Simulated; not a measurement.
# Lattice parameter a of C (P6₃/mmc, No. 194, 12 atoms in the cell; start mp-606949) at several levels of theory

No measured value is used here.

```
level (code)         value (Å)
-------------------  ---------
LDA                 …
PBEsol          2.459
PBE-D3(BJ)      2.465
r²SCAN-D4       2.453
```

### Question
Fill in the missing entries.

### Answer

- LDA, value (Å): 2.445

LDA, PBEsol, PBE-D3(BJ), r²SCAN-D4: the relaxation could not lower the start's symmetry, so the cell can be a saddle point above a distorted one. The program's density-functional and Hartree–Fock values are scalar-relativistic unless marked +SOC, with PAW data made under PBE.

A start named mp-… is a Materials Project structure, which need not be a measured phase.
